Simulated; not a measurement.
Input file:

```yaml
crystal:
  periodic: [false, false, false]
  atoms:
    - {symbol: Se, position_ang: [0.000000, 0.000000, 0.000000]}
    - {symbol: Br, position_ang: [0.000000, 0.000000, 2.381000]}
basis:
  gaussian: {orbitals: STO-3G}
magnetization: {spin_polarized: false, initial_magnetization: 1}
hamiltonian: {xc: {name: PBE0}}
correlation: {method: ccsd, electrons: all}
```

```sh
$ dft run in.yaml --threads 1 --pin off --events-out ev --progress --plain --max-ram 2393MiB
```

The program prints:

```
353 factors; integrals over basis functions are off by at most 1.3e-5 eV
mean field evaluation 1: about -133891.4862 eV, gradient 2.9e0 eV
mean field evaluation 2: about -133891.4869 eV, gradient 2.9e0 eV
mean field evaluation 4: about -133891.5506 eV, gradient 1.3e0 eV
mean field evaluation 8: about -133891.5657 eV, gradient 5.2e-5 eV
mean field -133891.56574049 eV, -4920.4242860003 hartree, gradient 5.5e-7 eV, S^2 0.750000; 0 other end points of the search recorded, 0 dependent functions left out
mean field evaluation 16: about -133831.2172 eV, gradient 3.1e0 eV
reference -133831.24441317 eV, -4918.2075181085 hartree; 35, 34 occupied and 1, 2 virtual orbitals, 353 factors
second order -0.67114165 eV of doubles, -0.16176433 eV of singles
cycle   1  -0.91445752 eV  change   -8.6e-2 eV  update   4.4e-2
cycle   2  -0.97377468 eV  change   -5.9e-2 eV  update   1.7e-2
cycle   3  -0.98886149 eV  change   -1.5e-2 eV  update   7.1e-3
cycle   4  -0.99261429 eV  change   -3.8e-3 eV  update   3.7e-3
cycle   5  -0.99368542 eV  change   -1.1e-3 eV  update   1.5e-3
cycle   6  -0.99400838 eV  change   -3.2e-4 eV  update   6.1e-4
cycle   7  -0.99410659 eV  change   -9.8e-5 eV  update   2.5e-4
cycle   8  -0.99415931 eV  change   -5.3e-5 eV  update   6.9e-5
Total energy: -133832.23857248 eV, -4918.2440527891 hartree
```

Ran on 1 thread of Arm Neoverse V1, shared host: 2.9 s wall, 0.21 GiB peak host memory.
